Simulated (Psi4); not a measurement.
# PBE0/def2-SVPD run of S2F2 (Thio-thionyl fluoride)

Aim: the vertical ionisation energy of S2F2 (Thio-thionyl fluoride) at PBE0/def2-SVPD, from 2 runs. The job is set up through a QCSchema input.

The results are computed with Psi4 1.11.

1 further run of the same task is left out (set aside as unsound or not needed).

### 1 Starting point

S2F2: 4 atoms, total charge 0, spin state singlet. As SMILES, `FS(F)=S`. The shape is that of a PBE0-D4/def2-TZVP optimisation.

Bond lengths: F1–S2 1.606 Å, S2–F3 1.606 Å, S2–S4 1.859 Å. Angles: F1–S2–F3 92.0°, F1–S2–S4 107.9°, F3–S2–S4 107.9°.

### 2 The energy at PBE0/def2-SVPD

File input.json:

```json
{
  "schema_name": "qcschema_input",
  "schema_version": 1,
  "molecule": {
    "schema_name": "qcschema_molecule",
    "schema_version": 2,
    "symbols": ["F", "S", "F", "S"],
    "geometry": [1.38881642, 0.63644086, 2.26587611, -0.9087504, -0.17020763, 0.45491377, 0.59235355, -2.61243298, -0.54082072, -1.07243847, 2.14618086, -2.17996916],
    "molecular_charge": 0,
    "molecular_multiplicity": 1,
    "fix_symmetry": "c1"
  },
  "driver": "energy",
  "model": {
    "method": "pbe0",
    "basis": "def2-SVPD"
  },
  "keywords": {
    "puream": true,
    "e_convergence": 1e-09,
    "d_convergence": 1e-08,
    "scf_type": "pk",
    "dft_radial_points": 99,
    "dft_spherical_points": 590
  }
}
```

Launch:

```console
$ psi4 --qcschema input.json -n 1 --memory 2200MB
```

stdout:

```text
[...]
  Running in c1 symmetry.
[...]
  Nuclear repulsion =  240.671041810069113
[...]
  Multiplicity = 1
[...]
  Nalpha       = 25
  Nbeta        = 25
[...]
    Number of basis functions: 100
[...]
   @RKS iter   1:  -995.07426297979612    2.22928e-01   4.90968e-03 ADIIS/DIIS
[...]
   @RKS iter  12:  -995.17297614823690   -3.41061e-12   9.64417e-09 DIIS
[...]
    Orbital Energies [Eh]
    ---------------------
    Doubly Occupied:
       1A    -89.246909     2A    -89.042118     3A    -24.838619
       4A    -24.838596     5A     -8.222622     6A     -8.043830
       7A     -6.165125     8A     -6.164126     9A     -6.155239
      10A     -5.986821    11A     -5.979903    12A     -5.977452
      13A     -1.311083    14A     -1.254388    15A     -0.902103
      16A     -0.711378    17A     -0.612481    18A     -0.571382
      19A     -0.545805    20A     -0.497298    21A     -0.494566
      22A     -0.473588    23A     -0.387797    24A     -0.330925
      25A     -0.304715
[...]
  @RKS Final Energy:  -995.17297614823690
   => Energetics <=
    Nuclear Repulsion Energy =            240.6710418100691129
    One-Electron Energy =               -1855.1072570733899738
    Two-Electron Energy =                 673.5468474172614606
    DFT Exchange-Correlation Energy =     -54.2836083021773703
    Empirical Dispersion Energy =           0.0000000000000000
    VV10 Nonlocal Energy =                  0.0000000000000000
    Total Energy =                       -995.1729761482368986
[...]
 Multipole Moments:
 ------------------------------------------------------------------------------------
     Multipole            Electronic (a.u.)      Nuclear  (a.u.)        Total (a.u.)
 ------------------------------------------------------------------------------------
 L = 1.  Multiply by 2.5417464519 to convert [e a0] to [Debye]
 Dipole X            :          0.8782488           -1.2613671           -0.3831183
 Dipole Y            :         -1.2535953            1.2580585            0.0044632
 Dipole Z            :          1.2018982           -1.0982994            0.1035988
 Magnitude           :                                                    0.3969034
[...]
```

The result, in JSON:

```text
{
 "driver": "energy",
 "model": {
  "method": "pbe0",
  "basis": "def2-SVPD"
 },
 "success": true,
 "return_result": -995.1729761482369,
 "properties": {
  "calcinfo_nbasis": 100,
  "calcinfo_nmo": 100,
  "calcinfo_nalpha": 25,
  "calcinfo_nbeta": 25,
  "calcinfo_natom": 4,
  "nuclear_repulsion_energy": 240.6710418100691,
  "return_energy": -995.1729761482369,
  "scf_one_electron_energy": -1855.10725707339,
  "scf_two_electron_energy": 673.5468474172615,
  "scf_xc_energy": -54.28360830217737,
  "scf_dipole_moment": [-0.383118340074053, 0.004463185255181301, 0.10359876741865826],
  "scf_total_energy": -995.1729761482369,
  "scf_iterations": 12
 }
}
```

Wall time 22 s (1 thread of Intel Xeon Platinum 8175M at 2.50GHz (Skylake/Cascade Lake), shared host); peak memory 0.97 GiB.

### 3 The doublet cation: energy and gradient at UPBE0/def2-SVPD

File input.json:

```json
{
 "schema_name": "qcschema_input",
 "schema_version": 1,
 "molecule": {
  "schema_name": "qcschema_molecule",
  "schema_version": 2,
  "symbols": ["F", "S", "F", "S"],
  "geometry": [1.38881642, 0.63644086, 2.26587611, -0.9087504, -0.17020763, 0.45491377, 0.59235355, -2.61243298, -0.54082072, -1.07243847, 2.14618086, -2.17996916],
  "molecular_charge": 1,
  "molecular_multiplicity": 2,
  "fix_symmetry": "c1",
  "fix_com": true,
  "fix_orientation": true
 },
 "driver": "gradient",
 "model": {
  "method": "pbe0",
  "basis": "def2-SVPD"
 },
 "keywords": {
  "reference": "uks",
  "puream": true,
  "e_convergence": 1e-09,
  "d_convergence": 1e-08,
  "scf_type": "pk",
  "dft_radial_points": 99,
  "dft_spherical_points": 590,
  "maxiter": 100
 }
}
```

Launch:

```console
$ psi4 --qcschema input.json -n 1 --memory 2200MB
```

stdout:

```text
[...]
  Running in c1 symmetry.
[...]
  Nuclear repulsion =  240.671041810069113
[...]
  Multiplicity = 2
[...]
  Nalpha       = 25
  Nbeta        = 24
[...]
    Number of basis functions: 100
[...]
   @UKS iter   1:  -994.67972889245289    6.17463e-01   4.73284e-03 DIIS/ADIIS
[...]
   @UKS iter  15:  -994.78115491541689   -6.70752e-12   7.85428e-09 DIIS
[...]
   @S^2 Observed:                7.577694664E-01
[...]
    Orbital Energies [Eh]
    ---------------------
    Alpha Occupied:
       1A    -89.520628     2A    -89.371173     3A    -25.089553
       4A    -25.089530     5A     -8.496556     6A     -8.370223
       7A     -6.438060     8A     -6.437397     9A     -6.430897
      10A     -6.316817    11A     -6.309108    12A     -6.301117
      13A     -1.557397    14A     -1.497468    15A     -1.192672
      16A     -0.983042    17A     -0.855027    18A     -0.825318
      19A     -0.805058    20A     -0.746363    21A     -0.735151
      22A     -0.709053    23A     -0.659485    24A     -0.617177
      25A     -0.611342
    Alpha Virtual:
[...]
  @UKS Final Energy:  -994.78115491541689
   => Energetics <=
    Nuclear Repulsion Energy =            240.6710418100691129
    One-Electron Energy =               -1841.4766097054307465
    Two-Electron Energy =                 660.0441767090127314
    DFT Exchange-Correlation Energy =     -54.0197637290679396
    Empirical Dispersion Energy =           0.0000000000000000
    VV10 Nonlocal Energy =                  0.0000000000000000
    Total Energy =                       -994.7811549154168915
[...]
 Multipole Moments:
 ------------------------------------------------------------------------------------
     Multipole            Electronic (a.u.)      Nuclear  (a.u.)        Total (a.u.)
 ------------------------------------------------------------------------------------
 L = 1.  Multiply by 2.5417464519 to convert [e a0] to [Debye]
 Dipole X            :         12.8107479          -13.8684922           -1.0577443
 Dipole Y            :        -12.8869678           13.8316426            0.9446748
 Dipole Z            :         11.2820822          -12.0753877           -0.7933055
 Magnitude           :                                                    1.6249822
[...]
  -Total Gradient:
     Atom            X                  Y                   Z
    ------   -----------------  -----------------  -----------------
       1        0.013106448632    -0.000466683514     0.005308163468
       2       -0.027747505049     0.042675991249    -0.041515792257
       3        0.011120314637    -0.008591124104    -0.001707771498
       4        0.003526474309    -0.033643966360     0.037943628074
[...]
```

The result, in JSON:

```text
{
 "driver": "gradient",
 "model": {
  "method": "pbe0",
  "basis": "def2-SVPD"
 },
 "success": true,
 "return_result": [0.01310644863236203, -0.0004666835141653933, 0.00530816346793124, -0.027747505049205035, 0.042675991248921366, -0.04151579225691729, 0.01112031463692012, -0.008591124103621992, -0.0017077714976313635, 0.003526474309397681, -0.03364396636033684, 0.037943628074068814],
 "properties": {
  "calcinfo_nbasis": 100,
  "calcinfo_nmo": 100,
  "calcinfo_nalpha": 25,
  "calcinfo_nbeta": 24,
  "calcinfo_natom": 4,
  "nuclear_repulsion_energy": 240.6710418100691,
  "return_energy": -994.7811549154169,
  "return_gradient": [0.01310644863236203, -0.0004666835141653933, 0.00530816346793124, -0.027747505049205035, 0.042675991248921366, -0.04151579225691729, 0.01112031463692012, -0.008591124103621992, -0.0017077714976313635, 0.003526474309397681, -0.03364396636033684, 0.037943628074068814],
  "scf_one_electron_energy": -1841.4766097054307,
  "scf_two_electron_energy": 660.0441767090127,
  "scf_xc_energy": -54.01976372906794,
  "scf_dipole_moment": [-1.0577442870141915, 0.9446748312088964, -0.7933055279881778],
  "scf_total_energy": -994.7811549154169,
  "scf_total_gradient": [0.01310644863236203, -0.0004666835141653933, 0.00530816346793124, -0.027747505049205035, 0.042675991248921366, -0.04151579225691729, 0.01112031463692012, -0.008591124103621992, -0.0017077714976313635, 0.003526474309397681, -0.03364396636033684, 0.037943628074068814],
  "scf_iterations": 15
 }
}
```

Run time: 53 s. Hardware: 1 thread of Intel Xeon Platinum 8175M at 2.50GHz (Skylake/Cascade Lake), shared host; peak memory 0.97 GiB.

### 4 Summary of results

Level: PBE0/def2-SVPD.

| quantity | value |
| --- | --- |
| singlet S2F2: total energy | -995.17298 Eh |
| singlet S2F2: dipole moment | 1.01 D |
| singlet S2F2: HOMO energy | -8.29 eV |
| singlet S2F2: LUMO energy | -2.38 eV |
| singlet S2F2: HOMO–LUMO gap | 5.91 eV |
| doublet cation: total energy | -994.78115 Eh |
| doublet cation: HOMO energy (highest over α and β) | -16.27 eV |
| doublet cation: LUMO energy (lowest over α and β) | -13.00 eV |
| doublet cation: ⟨S²⟩ | 0.758 |
| doublet cation: largest force on an atom | 3.378 eV/Å |
| vertical ionisation energy (to the doublet cation) | 10.662 eV |

In words: Removing an electron at fixed nuclei costs 10.66 eV (246 kcal/mol). −ε(HOMO) before ionisation, 8.29 eV, is 2.37 eV below this ionisation energy.
